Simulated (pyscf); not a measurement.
Structures and frequencies: ωB97X-D3(BJ)/def2-SVP in PySCF.

Problem. H₃C–Zn–O–Si(OH)(OH)–O–Si(OH)(OH)–OH + methane (CH₄) → HO–Si(OH)(OH)–O–Si(OH)(OH)–OH + H₃C–Zn–CH₃
Surface: singlet. Broken: O–Zn, C–H. Formed: H–O, C–Zn. Give ΔE‡ and ΔE from ωB97M-D3(BJ)/def2-TZVP, relative to the separated reactants.

Solution. ΔE‡ = 1.44 eV, ΔE = +1.04 eV. Zero-point energy shifts the barrier by -0.06 eV. It is a four-centre exchange, with an imaginary mode of 1183i cm⁻¹. On the reactant side the descent ends in an adduct with a O–Zn contact (not fully relaxed), 0.27 eV under the separated species and 1.79 eV under the saddle at ωB97X-D3(BJ)/def2-TZVP. On the product side the descent ends in a bound adduct (not fully relaxed), 0.39 eV under the separated species and 0.66 eV under the saddle at ωB97X-D3(BJ)/def2-TZVP. At ωB97X-D3(BJ)/def2-TZVP the barrier from the zero used here is 1.52 eV. H₃C–Zn–O–Si(OH)(OH)–O–Si(OH)(OH)–OH is closed into a ring by a dative O–Zn contact. This is the saddle that the search found; another between the same sides may lie lower. Elements up to Kr have no core potential and no relativistic terms here.
